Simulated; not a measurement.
One start relaxed at several levels (unnamed code in def2-TZVP; correlated levels with the program's default frozen cores; the program runs unrestricted): fluorine, multiplicity 3.

```xyz
2

F      0.6948     0.0060    -0.0064
F     -0.6948    -0.0060     0.0064
```
Charge 0, spin multiplicity 3.

MP2 started from a stationary point reached with r2SCANh/def2-TZVP; CCSD(T) started from a stationary point reached with r2SCANh/def2-TZVP. Bonds are judged by distance (1.2 times the sum of covalent radii, 1.32 for bridging hydrogen, 1.5 where pieces are held stiffly; atoms across a flat four-ring of two O, N, S or halogen bridges, and doubly bridged s-block atoms, are not joined).

The multiplicity alone is fixed; the levels may sit in different spatial states.

```
level                   first stationary point  lowering from it (kcal/mol)                                          final structure  point group  lowest mode (cm⁻¹)  rough cost (core-s, shared machine)
---------  -----------------------------------  ---------------------------  -------------------------------------------------------  -----------  ------------------  -----------------------------------
r2SCANh                                minimum                          0.0  complex of F + F (closest contact F···F 2.2 Å), [F].[F]          D∞h                 139                                   50
CAM-B3LYP                              minimum                          0.0  complex of F + F (closest contact F···F 2.2 Å), [F].[F]          D∞h                 135                                   40
MP2        minimum of the loosely bound pieces                          0.0  complex of F + F (closest contact F···F 2.9 Å), [F].[F]          D∞h                  46        40 (from a pre-relaxed start)
CCSD(T)    minimum of the loosely bound pieces                          0.0  complex of F + F (closest contact F···F 2.8 Å), [F].[F]          D∞h                  50      2000 (from a pre-relaxed start)
```

Which piece holds the spin is not read from the run.
r2SCANh: At this level the state lies 31.2 kcal/mol above the end found at multiplicity 1.
r2SCANh: At the end point <S²> = 2.01.
r2SCANh, CAM-B3LYP: The electron density has a dipole although the nuclei allow none: the solution may break the symmetry.
CAM-B3LYP: At this level the state lies 35.8 kcal/mol above the end found at multiplicity 1.
CAM-B3LYP: At the end point <S²> = 2.00.
MP2: At this level the state lies 39.8 kcal/mol above the end found at multiplicity 1.
MP2, CCSD(T): At the end point <S²> of the reference = 2.01.
MP2, CCSD(T): Distances between the pieces and their soft modes are only loosely converged.
CCSD(T): At this level the state lies 34.4 kcal/mol above the end found at multiplicity 1.
